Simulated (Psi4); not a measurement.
# CH4BCl (SMILES CBCl): HF/cc-pVDZ (sweep point 1)

Aim: the energy change on altering one bond length of CH4BCl at HF/cc-pVDZ (sweep point 1), from 2 runs. 

The results are computed with Psi4 1.11.

## Step 1: The structure to begin with

The species is CH4BCl (7 atoms), meant as a singlet with charge 0. As SMILES, `CBCl`. The shape is that of a PBE0-D4/def2-TZVP optimisation.

Bond lengths: C1–B2 1.548 Å, B2–Cl3 1.750 Å, C1–H4 1.090 Å, C1–H5 1.097 Å, C1–H6 1.097 Å, B2–H7 1.194 Å. Angles: C1–B2–Cl3 121.7°, C1–B2–H7 122.7°, Cl3–B2–H7 115.6°, B2–C1–H4 114.9°, B2–C1–H5 109.5°, B2–C1–H6 108.9°, H4–C1–H5 109.3°, H4–C1–H6 109.0°, H5–C1–H6 104.9°.

## Step 2: A single-point energy at HF/cc-pVDZ (sweep point 1)

calc.py reads:

```python
import psi4

psi4.set_memory('1600 MB')
psi4.set_num_threads(1)
psi4.set_output_file('psi4.out', False)

geom = psi4.geometry("""
0 1
C     -0.618500     0.323300    -0.126800
B      0.777600    -0.313900     0.078200
Cl     0.975400    -1.856900     0.880400
H     -1.454000    -0.274000     0.237800
H     -0.767500     0.541800    -1.191000
H     -0.637600     1.302900     0.367500
H      1.785800     0.208800    -0.291700
symmetry c1
""")

psi4.set_options({
    'basis': 'cc-pVDZ',
    'puream': True,
    'scf_type': 'pk',
})

e_tot = psi4.energy('scf')
print(f'total energy {e_tot:.8f} hartree = {e_tot * 27.211386:.5f} eV')
for k, v in sorted(psi4.core.scalar_variables().items()):
    print(f'{k:45s} {v:18.10f}')
```

The run is started by

```console
$ python calc.py
```

psi4.out:

```text
[...]
  Running in c1 symmetry.
[...]
  Nuclear repulsion =   83.586605246214631
[...]
  Multiplicity = 1
[...]
  Nalpha       = 16
  Nbeta        = 16
[...]
    Number of basis functions: 66
[...]
   @RHF iter   1:  -524.36470519521549   -5.33139e-01   4.85635e-03 DIIS/ADIIS
[...]
   @RHF iter   8:  -524.43203438770979   -2.83812e-08   4.79044e-07 DIIS
[...]
    Orbital Energies [Eh]
    ---------------------
    Doubly Occupied:
       1A   -104.822610     2A    -11.217337     3A    -10.551558
       4A     -8.018634     5A     -8.016571     6A     -8.015913
       7A     -7.660041     8A     -1.108147     9A     -0.963744
      10A     -0.673553    11A     -0.592481    12A     -0.561033
      13A     -0.530721    14A     -0.502663    15A     -0.472528
      16A     -0.429211
[...]
  @RHF Final Energy:  -524.43203438770979
   => Energetics <=
    Nuclear Repulsion Energy =             83.5866052462146314
    One-Electron Energy =                -887.7637717566236688
    Two-Electron Energy =                 279.7451321226992036
    Total Energy =                       -524.4320343877097912
[...]
 Multipole Moments:
 ------------------------------------------------------------------------------------
     Multipole            Electronic (a.u.)      Nuclear  (a.u.)        Total (a.u.)
 ------------------------------------------------------------------------------------
 L = 1.  Multiply by 2.5417464519 to convert [e a0] to [Debye]
 Dipole X            :          3.4176382           -3.6769327           -0.2592945
 Dipole Y            :         -5.0554856            5.5696804            0.5141948
 Dipole Z            :          2.3442046           -2.5899779           -0.2457733
 Magnitude           :                                                    0.6261265
[...]
```

On the terminal:

```text
total energy -524.43203439 hartree = -14270.52252 eV
CURRENT ENERGY                                   -524.4320343877
CURRENT REFERENCE ENERGY                         -524.4320343877
DD SOLVATION ENERGY                                 0.0000000000
HF KINETIC ENERGY                                 524.4644570884
HF POTENTIAL ENERGY                             -1048.8964914761
HF TOTAL ENERGY                                  -524.4320343877
HF VIRIAL RATIO                                     1.9999381794
NUCLEAR REPULSION ENERGY                           83.5866052462
ONE-ELECTRON ENERGY                              -887.7637717566
PCM POLARIZATION ENERGY                             0.0000000000
PE ENERGY                                           0.0000000000
SCF ITERATION ENERGY                             -524.4320343877
SCF ITERATIONS                                      8.0000000000
SCF TOTAL ENERGY                                 -524.4320343877
TWO-ELECTRON ENERGY                               279.7451321227
```

It took 5.4 s on 1 thread of AMD EPYC 7R43 (Zen 3), shared host; peak memory 0.31 GiB.

## Step 3: The distorted shape at the same level

ch4bcl.py reads:

```python
import psi4

psi4.set_memory('1600 MB')
psi4.set_num_threads(1)
psi4.set_output_file('psi4.out', False)

molecule = psi4.geometry("""
0 1
C     -0.588698     0.279597     0.086056
B      0.807402    -0.357603     0.291056
Cl     1.005202    -1.900603     1.093256
H     -1.424198    -0.317703     0.450656
H     -0.767500     0.541800    -1.191000
H     -0.607798     1.259197     0.580356
H      1.815602     0.165097    -0.078844
symmetry c1
""")

psi4.set_options(dict(basis='cc-pVDZ', puream=True, scf_type='pk'))

e_tot, wfn = psi4.energy('hf', return_wfn=True)
print('E =', round(e_tot, 9))
```

The run is started by

```console
$ python ch4bcl.py
```

psi4.out:

```text
[...]
  Running in c1 symmetry.
[...]
  Nuclear repulsion =   82.843254642682624
[...]
  Multiplicity = 1
[...]
  Nalpha       = 16
  Nbeta        = 16
[...]
    Number of basis functions: 66
[...]
   @RHF iter   1:  -524.34195075149296   -6.26758e-01   4.69154e-03 DIIS/ADIIS
[...]
   @RHF iter   8:  -524.41089187190573   -3.11821e-08   5.31627e-07 DIIS
[...]
    Orbital Energies [Eh]
    ---------------------
    Doubly Occupied:
       1A   -104.824075     2A    -11.240693     3A    -10.552998
       4A     -8.020075     5A     -8.018000     6A     -8.017353
       7A     -7.661993     8A     -1.109397     9A     -0.948608
      10A     -0.673376    11A     -0.591387    12A     -0.538116
      13A     -0.531239    14A     -0.492962    15A     -0.470518
      16A     -0.430567
[...]
  @RHF Final Energy:  -524.41089187190573
   => Energetics <=
    Nuclear Repulsion Energy =             82.8432546426826235
    One-Electron Energy =                -886.2655626450324462
    Two-Electron Energy =                 279.0114161304441609
    Total Energy =                       -524.4108918719057328
[...]
 Multipole Moments:
 ------------------------------------------------------------------------------------
     Multipole            Electronic (a.u.)      Nuclear  (a.u.)        Total (a.u.)
 ------------------------------------------------------------------------------------
 L = 1.  Multiply by 2.5417464519 to convert [e a0] to [Debye]
 Dipole X            :          3.4523074           -3.7039602           -0.2516528
 Dipole Y            :         -5.1111731            5.6093147            0.4981415
 Dipole Z            :          2.6021634           -2.7830173           -0.1808539
 Magnitude           :                                                    0.5866705
[...]
```

The script printed:

```text
E = -524.410891872
```

Run time: 4.8 s. Hardware: 1 thread of AMD EPYC 7R43 (Zen 3), shared host; peak memory 0.31 GiB.

## Step 4: Outcome

At HF/cc-pVDZ (sweep point 1):

| quantity | value |
| --- | --- |
| first shape: total energy | -524.43203 Eh |
| first shape: dipole moment | 1.59 D |
| first shape: HOMO energy | -11.68 eV |
| first shape: LUMO energy | 2.71 eV |
| first shape: HOMO–LUMO gap | 14.39 eV |
| distorted shape: total energy | -524.41089 Eh |
| distorted shape: dipole moment | 1.49 D |
| distorted shape: HOMO energy | -11.72 eV |
| distorted shape: LUMO energy | 2.58 eV |
| distorted shape: HOMO–LUMO gap | 14.30 eV |
| energy change with the C1–H5 bond stretched from 1.097 to 1.316 Å | 0.575 eV |

In words: With the C1–H5 bond stretched from 1.097 to 1.316 Å the energy rises by 0.58 eV (13.3 kcal/mol). The first shape isn't relaxed at this level, so the change isn't measured from a minimum.
